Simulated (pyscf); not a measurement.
Elementary routes open to `[CH3][NH2]` + `[CH3]` [doublet] in the gas phase (doublet surface):
A. `[CH2][NH2]` [doublet] + `[CH4]` (C–H broken; C–H formed)
B. `[CH3][CH3]` + `[NH2]` [doublet] (C–N broken; C–C formed)
C. `[CH3][CH2][NH2]` + `[H]` [doublet] (C–H broken; C–C formed)
D. `[CH3][NH][CH3]` + `[H]` [doublet] (H–N broken; C–N formed)

Single points on ωB97X-D3(BJ)/def2-SVP structures (PySCF, gas phase).

**Question.** Rank the routes by free-energy barrier at 600 K, lowest first, for ωB97M-D3(BJ)/def2-TZVP energies (ideal gas, 1 atm, RRHO with modes under 100 cm⁻¹ raised to 100, one conformer, R ln 2 for chiral ones without a mode under 150 cm⁻¹).

**Answer.** A (1.23 eV), D (2.66 eV), B (2.82 eV), C (3.10 eV)

Route A is the fastest of these, ahead of the next by 1.43 eV. The most stable products are those of A (ΔG = -0.52 eV), so kinetics and thermodynamics agree. At 1200 K A is still the fastest. Only these routes are compared; each barrier is that of the saddle found, and lower ones may exist.
